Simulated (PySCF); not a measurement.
**One shape, several levels: doublet PN+**

Wanted: a comparison of 3 runs (UB3LYP/6-31G*, U-r2SCAN/aug-cc-pVTZ, U-wB97X/aug-cc-pVTZ) of doublet PN+. The job is set up through a Python script.

The results are computed with PySCF 2.14.0.

4 further runs of the same task are left out: 4 set aside as unsound or not needed. Runs told in other sessions of the task aren't counted.

### 1 Starting point

The species is PN+ (2 atoms), meant as a doublet with charge +1. SMILES of the parent species: `N#P`. The bond length is the one measured for the parent species. That shape belongs to the parent species and isn't relaxed for this state.

Bond lengths: N1–P2 1.491 Å.

### 2 A single-point energy at UB3LYP/6-31G(d) (spherical functions) (run 1)

The input, run.py:

```python
from pyscf import gto, dft

system = gto.Mole()
system.atom = '''
N    0.000000   0.000000   0.000000
P    0.000000   0.000000   1.490866
'''
system.verbose = 3
system.spin = 1
system.basis = '6-31g*'
system.charge = 1
system.max_memory = 1860
system.build()

mf = dft.UKS(system)
mf.xc = 'b3lyp'
mf.conv_tol = 1e-10
mf.grids.level = 5
mf.kernel()
if not mf.converged:
    mf = mf.newton().run(mf.mo_coeff, mf.mo_occ)

e_final = mf.e_tot
print('E = %.10f Eh' % e_final)
```

Command:

```
OMP_NUM_THREADS=1 python run.py
```

Output:

```text
converged SCF energy = -395.623334017897  <S^2> = 0.7831621  2S+1 = 2.0328916
E = -395.6233340179 Eh
```

Wall time 3.6 s (1 thread of Arm Neoverse V2, shared host); peak memory 0.21 GiB.

### 3 A single-point energy at U-r2SCAN/aug-cc-pVTZ (run 2)

The input, job.py:

```python
from pyscf import gto, dft

mol = gto.M(
    atom='''
N        0.000000       0.000000       0.000000
P        0.000000       0.000000       1.490866
''',
    charge=1,
    max_memory=1860,
    verbose=3,
    spin=1,
    basis='aug-cc-pvtz',
)

calc0 = dft.UKS(mol, xc='r2scan')
calc0.conv_tol = 1e-10
calc0.grids.level = 5
calc0.kernel()
if not calc0.converged:
    calc0 = calc0.newton().run(calc0.mo_coeff, calc0.mo_occ)

e_tot = calc0.e_tot
print('E = %.10f Eh' % e_tot)
```

Command:

```
OMP_NUM_THREADS=1 python job.py
```

Output:

```text
WARN: HOMO -0.335751529306446 >= LUMO -0.335751529306448

converged SCF energy = -395.608455844175  <S^2> = 0.79725962  2S+1 = 2.0467141
E = -395.6084558442 Eh
```

Wall time 28 s (1 thread of Arm Neoverse V2, shared host); peak memory 0.51 GiB.

### 4 The energy at U-wB97X/aug-cc-pVTZ (run 3)

The input, calc.py:

```python
from pyscf import gto, dft

mol = gto.M(
    atom='''
N      0.000000     0.000000     0.000000
P      0.000000     0.000000     2.817328
''',
    unit='bohr',
    max_memory=1860,
    basis='aug-cc-pvtz',
    spin=1,
    verbose=3,
    charge=1,
)

mf = dft.UKS(mol, xc='wb97x')
mf.grids.level = 5
mf.conv_tol = 1e-10
mf.kernel()
if not mf.converged:
    mf = mf.newton().run(mf.mo_coeff, mf.mo_occ)

e_final = mf.e_tot
print('E = %.10f Eh' % e_final)
```

Command:

```
OMP_NUM_THREADS=1 python calc.py
```

Output:

```text
converged SCF energy = -395.633653056884  <S^2> = 0.81093494  2S+1 = 2.0600339
E = -395.6336530569 Eh
```

Run time: 19 s. Hardware: 1 thread of Arm Neoverse V2, shared host; peak memory 0.46 GiB.

### 5 All runs side by side

```
run                                level  energy (Eh)  HOMO energy (eV)  LUMO energy (eV)   ⟨S²⟩  wall time
  1  UB3LYP/6-31G* (spherical functions)  -395.623334            -17.68            -14.75  0.783      3.6 s
  2                 U-r2SCAN/aug-cc-pVTZ  -395.608456            -16.95            -15.10  0.797       28 s
  3                  U-wB97X/aug-cc-pVTZ  -395.633653            -20.28            -11.81  0.811       19 s
```

### 6 Summary of results

| quantity | value |
| --- | --- |
| run 3: total energy | -395.63365 Eh |
| run 3: HOMO energy (highest over α and β) | -20.28 eV |
| run 3: LUMO energy (lowest over α and β) | -11.81 eV |
| run 3: ⟨S²⟩ | 0.811 |

**Reading.** Totals of different functionals can't be ranked against each other. All runs together took 50 s, the longest 28 s.
